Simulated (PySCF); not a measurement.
Gas-phase reaction: C2H2 (acetylene) + 2 CH2 ⇌ C4H6 (cyclic)

Method: PySCF energies plus ideal-gas RRHO corrections (1 bar). The comparison is the NASA 1993 polynomial table, which mixes measured and estimated data. † marks an energy on the PBE0/def2-TZVP geometry and frequencies; other levels use their own. 6-31G* has spherical d functions here. Open shells (unrestricted): CH2 (multiplicity 3); the rest are closed-shell singlets. The table's entry may be an old estimate for CH2, C4H6 (cyclic) (not checked at source).

HF/6-31G* gives ΔH°(298 K) = -574.2 kJ.

**Question.** What does PBE0/def2-SVP† give, and where does the table lie?

**Answer.** PBE0/def2-SVP†: -895.2 kJ. Table: -849.1 kJ.
